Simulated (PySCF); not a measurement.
Gas-phase reaction: 2 AlF3.NH3 + 3 H2 = Al2H6 + 6 F + 2 NH3

Method: PySCF energies plus ideal-gas RRHO corrections (1 bar). † marks an energy on the PBE0/def2-TZVP geometry and frequencies; other levels use their own. CCSD(T) freezes the core. Open shells (unrestricted): F (multiplicity 2); the rest are closed-shell singlets. Spin-orbit splitting is ignored; it lowers the true energy and changes the entropy of F. Adducts (AlF3.NH3) have no counterpoise correction, and HF, PBE, BLYP, B3LYP and PBE0 lack dispersion. AlF3.NH3, Al2H6: computed as isolated molecules; such fragments, hydroxides, amides, oligomers or adducts are transient or little studied in the gas. CCSD(T) isn't extrapolated to the basis-set limit.

| level | ΔH°(298 K), kJ |
|---|---|
| BLYP/def2-TZVP† | (withheld) |
| CCSD(T)/def2-SVP† | 3117 |
| PBE0/def2-TZVP | (withheld) |
| r2SCAN/def2-TZVP† | 3290 |
| ωB97X-V/def2-TZVP† | 3250 |

Some entries are withheld; supply them.


- BLYP/def2-TZVP†, ΔH°(298 K), kJ: 3281
- PBE0/def2-TZVP, ΔH°(298 K), kJ: 3192
